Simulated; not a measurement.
# Molecular dynamics of BH$_{3}$O

input.yaml

```yaml
crystal:
  periodic: [false, false, false]
  atoms:
    - { symbol: B, position_ang: [-0.043559, -0.068152, -0.076895] }
    - { symbol: H, position_ang: [0.135617, -0.146513, 1.109312] }
    - { symbol: O, position_ang: [0.946096, -0.369499, -0.940881] }
    - { symbol: H, position_ang: [1.760666, -0.642204, -0.511018] }
    - { symbol: H, position_ang: [-1.08732, 0.274468, -0.550418] }
basis:
  gaussian: { orbitals: def2-TZVP }
hamiltonian:
  xc: pbe0
  dispersion: d4
md:
  timestep: 0.25
  n_steps: 100
  ensemble: nvt_nose_hoover
  temperature: 1000.0
  initial_velocities: maxwell_boltzmann
  seed: 896536
  nose_hoover: { tau: 20.0, chain_length: 1 }
```

Launched with:

```bash
$ dft run input.yaml --threads 1 --pin off --max-ram 2048MiB --backend cpu --events-out ev --progress --plain --runs-dir out
```

It starts from a relaxed structure.

Output, in part (one step line in 2, the closing report, with atoms numbered from 0):

```
md step     0: t =     0.00 fs  T =  1000.0 K  F+E_penalty+E_count = -2770.86345140 eV  E_kin = 0.387780 eV  conserved = -2770.47567140 eV  (23 SCF iters)
md step     2: t =     0.50 fs  T =   955.2 K  F+E_penalty+E_count = -2770.84601359 eV  E_kin = 0.370403 eV  conserved = -2770.47561306 eV  (27 SCF iters)
md step     4: t =     1.00 fs  T =   835.4 K  F+E_penalty+E_count = -2770.79921578 eV  E_kin = 0.323944 eV  conserved = -2770.47529721 eV  (28 SCF iters)
md step     6: t =     1.50 fs  T =   691.9 K  F+E_penalty+E_count = -2770.74309545 eV  E_kin = 0.268321 eV  conserved = -2770.47488177 eV  (28 SCF iters)
md step     8: t =     2.00 fs  T =   588.9 K  F+E_penalty+E_count = -2770.70276827 eV  E_kin = 0.228371 eV  conserved = -2770.47466556 eV  (28 SCF iters)
md step    10: t =     2.50 fs  T =   559.3 K  F+E_penalty+E_count = -2770.69115772 eV  E_kin = 0.216879 eV  conserved = -2770.47480334 eV  (28 SCF iters)
md step    12: t =     3.00 fs  T =   582.8 K  F+E_penalty+E_count = -2770.70025132 eV  E_kin = 0.226016 eV  conserved = -2770.47513742 eV  (27 SCF iters)
md step    14: t =     3.50 fs  T =   608.3 K  F+E_penalty+E_count = -2770.70984609 eV  E_kin = 0.235872 eV  conserved = -2770.47539311 eV  (27 SCF iters)
md step    16: t =     4.00 fs  T =   593.3 K  F+E_penalty+E_count = -2770.70345114 eV  E_kin = 0.230069 eV  conserved = -2770.47543906 eV  (23 SCF iters)
md step    18: t =     4.50 fs  T =   526.6 K  F+E_penalty+E_count = -2770.67675586 eV  E_kin = 0.204202 eV  conserved = -2770.47531631 eV  (27 SCF iters)
md step    20: t =     5.00 fs  T =   423.9 K  F+E_penalty+E_count = -2770.63603807 eV  E_kin = 0.164381 eV  conserved = -2770.47512592 eV  (28 SCF iters)
md step    22: t =     5.50 fs  T =   313.4 K  F+E_penalty+E_count = -2770.59236240 eV  E_kin = 0.121530 eV  conserved = -2770.47494813 eV  (28 SCF iters)
md step    24: t =     6.00 fs  T =   222.7 K  F+E_penalty+E_count = -2770.55650353 eV  E_kin = 0.086348 eV  conserved = -2770.47482714 eV  (28 SCF iters)
md step    26: t =     6.50 fs  T =   170.9 K  F+E_penalty+E_count = -2770.53591462 eV  E_kin = 0.066280 eV  conserved = -2770.47478389 eV  (28 SCF iters)
md step    28: t =     7.00 fs  T =   165.1 K  F+E_penalty+E_count = -2770.53321143 eV  E_kin = 0.064008 eV  conserved = -2770.47482757 eV  (28 SCF iters)
md step    30: t =     7.50 fs  T =   198.1 K  F+E_penalty+E_count = -2770.54556042 eV  E_kin = 0.076819 eV  conserved = -2770.47495532 eV  (28 SCF iters)
md step    32: t =     8.00 fs  T =   249.9 K  F+E_penalty+E_count = -2770.56500112 eV  E_kin = 0.096897 eV  conserved = -2770.47513916 eV  (29 SCF iters)
md step    34: t =     8.50 fs  T =   292.1 K  F+E_penalty+E_count = -2770.58045537 eV  E_kin = 0.113282 eV  conserved = -2770.47530737 eV  (28 SCF iters)
md step    36: t =     9.00 fs  T =   300.4 K  F+E_penalty+E_count = -2770.58238067 eV  E_kin = 0.116476 eV  conserved = -2770.47534575 eV  (29 SCF iters)
md step    38: t =     9.50 fs  T =   271.4 K  F+E_penalty+E_count = -2770.56962008 eV  E_kin = 0.105253 eV  conserved = -2770.47516304 eV  (29 SCF iters)
md step    40: t =    10.00 fs  T =   235.9 K  F+E_penalty+E_count = -2770.55424217 eV  E_kin = 0.091496 eV  conserved = -2770.47482064 eV  (27 SCF iters)
md step    42: t =    10.50 fs  T =   247.3 K  F+E_penalty+E_count = -2770.55711929 eV  E_kin = 0.095903 eV  conserved = -2770.47457954 eV  (29 SCF iters)
md step    44: t =    11.00 fs  T =   342.7 K  F+E_penalty+E_count = -2770.59254330 eV  E_kin = 0.132903 eV  conserved = -2770.47468433 eV  (29 SCF iters)
md step    46: t =    11.50 fs  T =   507.6 K  F+E_penalty+E_count = -2770.65429109 eV  E_kin = 0.196843 eV  conserved = -2770.47507752 eV  (28 SCF iters)
md step    48: t =    12.00 fs  T =   682.2 K  F+E_penalty+E_count = -2770.71859098 eV  E_kin = 0.264553 eV  conserved = -2770.47545829 eV  (27 SCF iters)
md step    50: t =    12.50 fs  T =   804.1 K  F+E_penalty+E_count = -2770.76114068 eV  E_kin = 0.311829 eV  conserved = -2770.47559845 eV  (27 SCF iters)
md step    52: t =    13.00 fs  T =   844.3 K  F+E_penalty+E_count = -2770.77110827 eV  E_kin = 0.327387 eV  conserved = -2770.47548703 eV  (27 SCF iters)
md step    54: t =    13.50 fs  T =   812.7 K  F+E_penalty+E_count = -2770.75306182 eV  E_kin = 0.315152 eV  conserved = -2770.47523707 eV  (27 SCF iters)
md step    56: t =    14.00 fs  T =   744.2 K  F+E_penalty+E_count = -2770.72094121 eV  E_kin = 0.288583 eV  conserved = -2770.47496629 eV  (28 SCF iters)
md step    58: t =    14.50 fs  T =   679.9 K  F+E_penalty+E_count = -2770.69087828 eV  E_kin = 0.263635 eV  conserved = -2770.47475474 eV  (28 SCF iters)
md step    60: t =    15.00 fs  T =   653.5 K  F+E_penalty+E_count = -2770.67587307 eV  E_kin = 0.253413 eV  conserved = -2770.47465116 eV  (27 SCF iters)
md step    62: t =    15.50 fs  T =   682.6 K  F+E_penalty+E_count = -2770.68239502 eV  E_kin = 0.264700 eV  conserved = -2770.47468271 eV  (28 SCF iters)
md step    64: t =    16.00 fs  T =   763.2 K  F+E_penalty+E_count = -2770.70849090 eV  E_kin = 0.295936 eV  conserved = -2770.47485241 eV  (28 SCF iters)
md step    66: t =    16.50 fs  T =   868.7 K  F+E_penalty+E_count = -2770.74357966 eV  E_kin = 0.336855 eV  conserved = -2770.47512680 eV  (28 SCF iters)
md step    68: t =    17.00 fs  T =   955.6 K  F+E_penalty+E_count = -2770.77068884 eV  E_kin = 0.370577 eV  conserved = -2770.47541964 eV  (27 SCF iters)
md step    70: t =    17.50 fs  T =   977.7 K  F+E_penalty+E_count = -2770.77206085 eV  E_kin = 0.379143 eV  conserved = -2770.47558627 eV  (27 SCF iters)
md step    72: t =    18.00 fs  T =   909.2 K  F+E_penalty+E_count = -2770.73815908 eV  E_kin = 0.352558 eV  conserved = -2770.47547172 eV  (27 SCF iters)
md step    74: t =    18.50 fs  T =   768.2 K  F+E_penalty+E_count = -2770.67665127 eV  E_kin = 0.297893 eV  conserved = -2770.47505540 eV  (27 SCF iters)
md step    76: t =    19.00 fs  T =   618.5 K  F+E_penalty+E_count = -2770.61276604 eV  E_kin = 0.239828 eV  conserved = -2770.47459064 eV  (29 SCF iters)
md step    78: t =    19.50 fs  T =   530.5 K  F+E_penalty+E_count = -2770.57402188 eV  E_kin = 0.205731 eV  conserved = -2770.47445623 eV  (29 SCF iters)
md step    80: t =    20.00 fs  T =   526.8 K  F+E_penalty+E_count = -2770.56858072 eV  E_kin = 0.204277 eV  conserved = -2770.47474213 eV  (29 SCF iters)
md step    82: t =    20.50 fs  T =   566.4 K  F+E_penalty+E_count = -2770.57976387 eV  E_kin = 0.219638 eV  conserved = -2770.47514030 eV  (27 SCF iters)
md step    84: t =    21.00 fs  T =   586.7 K  F+E_penalty+E_count = -2770.58284218 eV  E_kin = 0.227516 eV  conserved = -2770.47531938 eV  (27 SCF iters)
md step    86: t =    21.50 fs  T =   552.8 K  F+E_penalty+E_count = -2770.56453319 eV  E_kin = 0.214354 eV  conserved = -2770.47521496 eV  (28 SCF iters)
md step    88: t =    22.00 fs  T =   472.1 K  F+E_penalty+E_count = -2770.52837357 eV  E_kin = 0.183088 eV  conserved = -2770.47495754 eV  (29 SCF iters)
md step    90: t =    22.50 fs  T =   379.4 K  F+E_penalty+E_count = -2770.48819616 eV  E_kin = 0.147112 eV  conserved = -2770.47469624 eV  (29 SCF iters)
md step    92: t =    23.00 fs  T =   313.8 K  F+E_penalty+E_count = -2770.45932213 eV  E_kin = 0.121704 eV  conserved = -2770.47451915 eV  (29 SCF iters)
md step    94: t =    23.50 fs  T =   304.8 K  F+E_penalty+E_count = -2770.45271635 eV  E_kin = 0.118179 eV  conserved = -2770.47445918 eV  (29 SCF iters)
md step    96: t =    24.00 fs  T =   364.0 K  F+E_penalty+E_count = -2770.47237689 eV  E_kin = 0.141157 eV  conserved = -2770.47452171 eV  (28 SCF iters)
md step    98: t =    24.50 fs  T =   483.8 K  F+E_penalty+E_count = -2770.51458370 eV  E_kin = 0.187621 eV  conserved = -2770.47470128 eV  (29 SCF iters)
md step   100: t =    25.00 fs  T =   636.7 K  F+E_penalty+E_count = -2770.56808737 eV  E_kin = 0.246884 eV  conserved = -2770.47497869 eV  (24 SCF iters)
Total energy: -2770.56811205 eV, -101.8165001594 hartree
Atom 0 at    -0.033388    -0.023666    -0.088851 Å, force    -0.713409    -2.053024     0.548927 eV/Å
Atom 1 at     0.134655    -0.332861     1.060311 Å, force     0.041012     0.702119     0.310483 eV/Å
Atom 2 at     0.944077    -0.368994    -0.935364 Å, force     2.077478    -0.444722     0.287425 eV/Å
Atom 3 at     1.764089    -0.739480    -0.475636 Å, force    -1.801700     1.006467    -0.958452 eV/Å
Atom 4 at    -1.166820     0.072996    -0.496142 Å, force     0.396620     0.789160    -0.188383 eV/Å
Dipole moment:     0.287809    -0.055920     0.160576 e Å
```

The run went to its last step. The conserved energy stayed within 0.25 meV per atom of its start (net change 0.14 meV per atom), so the integration is sound. The mean temperature of the second half is 36 % below the set value. A run of 0.025 ps of so small a system gives no equilibrium averages.

The same pairs are bonded in the first frame and the last. Pairs count as bonded within 1.25 times the sum of covalent radii (0.12 Å more for H–H).

Last frame:

```xyz
5
Properties=species:S:1:pos:R:3
B -0.033 -0.024 -0.089
H 0.135 -0.333 1.060
O 0.944 -0.369 -0.935
H 1.764 -0.740 -0.476
H -1.167 0.073 -0.496
```

The run took 99 s on 1 thread of Arm Neoverse V1 (shared host), peak memory 0.1 GiB.
